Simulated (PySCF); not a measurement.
Start geometry of 1,3,5-trioxane (`C1OCOCO1`) from GFN2-xTB (Å):
```
atom  x, y, z in Å
C1     1.2898   -0.0063    0.3832
O2     0.3964    0.9093    1.0141
C3    -0.8117    1.0182    0.2849
O4    -1.3711   -0.2209    0.1003
C5    -0.5185   -1.1118   -0.5321
O6     0.6787   -1.2323    0.1871
H7     2.1438   -0.1201    1.0290
H8     1.5940    0.4424   -0.6085
H9    -0.5893    1.4945   -0.6739
H10   -1.4777    1.6337    0.8889
H11   -0.3084   -0.7501   -1.5426
H12   -0.9862   -2.0848   -0.5396
```

Question: What comes out of this run: PBE0-D3(BJ)/def2-TZVP geometry optimisation, gas phase (PySCF)?

Answer: 
```
atom  x, y, z in Å
C1     1.3072    0.0816   -0.1441
O2     0.7482    0.7365    0.9580
C3    -0.6343    0.8501    0.7820
O4    -1.2320   -0.4015    0.6010
C5    -0.6497   -1.0425   -0.4970
O6     0.7332   -1.1786   -0.3363
H7     2.3673   -0.0613    0.0552
H8     1.1602    0.6959   -1.0510
H9    -0.8428    1.4881   -0.0958
H10   -1.0504    1.2905    1.6858
H11   -0.8582   -0.4636   -1.4149
H12   -1.0770   -2.0407   -0.5658
```

The energy falls by 1.9 kcal/mol over 6 energy and gradient evaluations, the largest force component goes from 0.0253 to 2.4e-04 Eh/bohr, and the atoms move by 0.032 Å rms after alignment. Among the bonds, C1–O2 and C3–O4 change most and about equally (-0.028 to +0.027 Å). Bonds longer at the end by more than 0.005 Å: 7 of 12; shorter: 3. Among the angles that change most is C3–O4–C5, from 113.0° to 109.5°. Rotational constants go from 5369, 5310, 2957 to 5347, 5347, 2973 MHz. The orientation of the end geometry is arbitrary; only internal coordinates are fixed.

The run used 222 basis functions and 45 SCF cycles in all. The run took 34 s wall, 98 s CPU on 2 threads of an AMD EPYC 9R45, shared host, and the process peaked at 1.1 GiB of memory.

Stationary, but not proved a minimum. One conformer, not necessarily the lowest.
